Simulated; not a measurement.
in.yaml

```yaml
crystal:
  periodic: [false, false, false]
  atoms:
    - {symbol: Al, position_ang: [0.000000, 0.097520, 1.255606]}
    - {symbol: Al, position_ang: [0.000000, -0.014269, -1.376019]}
    - {symbol: H, position_ang: [0.000000, -0.962468, 3.177701]}
    - {symbol: H, position_ang: [0.000000, -1.266054, 0.045642]}
basis:
  gaussian: {orbitals: 6-31G, point_charges: [{charge: 1.00, position_ang: [4.931, -0.524, 0.820]}]}
magnetization: {spin_polarized: false}
correlation: {method: ccsdt, electrons: valence}
accuracy: high
scf: {lower_state_search: full}
output: {forces: true}
```

```sh
$ dft run in.yaml --threads 1 --pin off --events-out ev --progress --plain --max-ram 2393MiB
```

Log:

```
652 factors; integrals over basis functions are off by at most 2.9e-9 eV
mean field evaluation 1: about -13191.8267 eV, gradient 9.1e0 eV
mean field evaluation 2: about -13191.8288 eV, gradient 9.1e0 eV
mean field evaluation 4: about -13192.6761 eV, gradient 9.3e-1 eV
mean field evaluation 8: about -13192.6909 eV, gradient 1.5e-3 eV
mean field evaluation 16: about -13192.6875 eV, gradient 2.2e-1 eV
mean field -13192.69091497 eV, -484.8224487980 hartree, gradient 9.6e-8 eV, S^2 0.000000; 0 other end points of the search recorded, 0 dependent functions left out; unrestricted orbitals would lower it
10 core orbitals not correlated: weight in the atoms' cores, before any rotation towards them, 1.000 or more for the frozen orbitals, at most 0.000 for the correlated occupied ones
reference -13192.69091497 eV, -484.8224487980 hartree; 4, 4 occupied and 16, 16 virtual orbitals, 652 factors
second order -2.00676044 eV of doubles, -0.00000000 eV of singles
cycle   1  -2.57957306 eV  change   -5.7e-1 eV  update   1.0e-1
cycle   2  -3.04775284 eV  change   -4.7e-1 eV  update   5.3e-2
cycle   3  -3.08633767 eV  change   -3.9e-2 eV  update   1.8e-2
cycle   4  -3.09842816 eV  change   -1.2e-2 eV  update   9.8e-3
cycle   5  -3.10411226 eV  change   -5.7e-3 eV  update   4.1e-3
...
cycle  28  -3.10333576 eV  change    3.4e-8 eV  update   4.3e-8
cycle  29  -3.10333608 eV  change   -3.2e-7 eV  update   1.7e-7
cycle  30  -3.10333621 eV  change   -1.3e-7 eV  update   8.4e-8
cycle  31  -3.10333630 eV  change   -9.1e-8 eV  update   4.5e-8
cycle  32  -3.10333633 eV  change   -3.3e-8 eV  update   2.2e-8
cycle  33  -3.10333634 eV  change   -9.6e-9 eV  update   1.2e-8
cycle  34  -3.10333634 eV  change    2.2e-9 eV  update   6.0e-9
cycle  35  -3.10333634 eV  change   -3.4e-9 eV  update   3.5e-9
cycle  36  -3.10333634 eV  change  -8.6e-10 eV  update   1.8e-9
cycle  37  -3.10333634 eV  change  -2.0e-10 eV  update  9.7e-10
the calculation of the forces begins
Total energy: -13195.79425131 eV, -484.9364943051 hartree
Atom 0 at     0.000000     0.097520     1.255606 Å, force    -0.028560    -0.598837     2.615251 eV/Å
Atom 1 at     0.000000    -0.014269    -1.376019 Å, force    -0.031567     0.096110    -1.033055 eV/Å
Atom 2 at     0.000000    -0.962468     3.177701 Å, force     0.064409     0.861046    -1.575981 eV/Å
Atom 3 at     0.000000    -1.266054     0.045642 Å, force    -0.042398    -0.352109    -0.055205 eV/Å
Dipole moment:    -0.285291     0.116174    -0.499484 e Å
```

Forces (eV/Å):
```
Al  -0.029 -0.599  2.615
Al  -0.032  0.096 -1.033
H    0.064  0.861 -1.576
H   -0.042 -0.352 -0.055
```

Ran on 1 thread of Arm Neoverse V1, shared host: 3.1 s wall, 0.09 GiB peak host memory.
